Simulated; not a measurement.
Final energies of acetylene in kcal/mol relative to the state "singlet", each level at its own relaxed geometry (unnamed code in def2-TZVP; correlated levels with the program's default frozen cores; open shells unrestricted; singlets unrestricted at r2SCANh, unrestricted at CAM-B3LYP, restricted at MP2). Multiplicity 5 is not shown (unconverged, doubtful, dissociated or too high). A few starts can't show that the lowest structure is among them.

The multiplicity alone is fixed; the levels may sit in different spatial states of the open shells.

MP2 started from a stationary point reached with r2SCANh/def2-TZVP, and so inherits that basin.

The structure taken as zero, at frozen-core MP2/def2-TZVP:

```xyz
4

C     -0.5667     0.0733    -0.2011
C      0.5667    -0.0733     0.2010
H     -1.5621     0.2020    -0.5541
H      1.5621    -0.2020     0.5541
```
Charge 0, spin multiplicity 1.

| state | ends at MP2 as | r2SCANh | CAM-B3LYP | MP2 |
|---|---|---|---|---|
| triplet | bonds of the start (C2h) | 88.2 | 95.4 | ___ |
| singlet | bonds of the start (D∞h) | 0.0 | 0.0 | 0.0 |

Question: Estimate the withheld MP2 energies.

Answer: 
- triplet, MP2: 104.9
